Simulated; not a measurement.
The input, for the program:

```yaml
crystal:
  periodic: [false, false, false]
  atoms:
    - {symbol: B, position_ang: [0.000000, 0.000000, 0.000000]}
    - {symbol: N, position_ang: [0.000000, 0.000000, 1.315453]}
basis:
  gaussian: {orbitals: def2-SVP}
magnetization: {spin_polarized: true, initial_magnetization: 2}
correlation: {method: ccsd_t, electrons: outside_noble_gas}
```

```sh
$ dft run in.yaml --threads 1 --pin off --events-out ev --progress --plain --max-ram 2393MiB
```

(1) Roughly how long does this take on 1 thread of Arm Neoverse V1, shared host, and how much host memory?

```
286 factors; integrals over basis functions are off by at most 1.1e-3 eV
mean field evaluation 1: about -2145.7460 eV, gradient 1.5e1 eV
mean field evaluation 2: about -2145.7479 eV, gradient 1.5e1 eV
mean field evaluation 4: about -2147.1987 eV, gradient 2.9e0 eV
mean field evaluation 8: about -2147.5809 eV, gradient 5.2e-1 eV
mean field evaluation 16: about -2147.6187 eV, gradient 5.7e-6 eV
mean field evaluation 32: about -2146.9664 eV, gradient 7.7e0 eV
mean field evaluation 64: about -2146.6272 eV, gradient 2.6e-6 eV
mean field evaluation 96: about -2147.4102 eV, gradient 2.3e0 eV
mean field evaluation 128: about -2146.1919 eV, gradient 1.2e0 eV
mean field evaluation 160: about -2141.6714 eV, gradient 5.8e-3 eV
...
cycle   1  -5.38712680 eV  change   -2.5e-3 eV  update   3.2e-3
cycle   2  -5.39066605 eV  change   -3.5e-3 eV  update   2.4e-3
cycle   3  -5.39051321 eV  change    1.5e-4 eV  update   1.2e-3
cycle   4  -5.39111962 eV  change   -6.1e-4 eV  update   6.0e-4
cycle   5  -5.39207149 eV  change   -9.5e-4 eV  update   2.8e-4
cycle   6  -5.39248162 eV  change   -4.1e-4 eV  update   9.8e-5
cycle   7  -5.39244914 eV  change    3.2e-5 eV  update   4.4e-5
cycle   8  -5.39242728 eV  change    2.2e-5 eV  update   1.5e-5
cycle   9  -5.39241707 eV  change    1.0e-5 eV  update   8.5e-6
cycle  10  -5.39241343 eV  change    3.6e-6 eV  update   4.3e-6
perturbative correction -0.23074171 eV, -0.0084796014 hartree
Total energy: -2153.24189370 eV, -79.1301800738 hartree
```

Answers

(1) 1.4 s wall and 0.15 GiB.
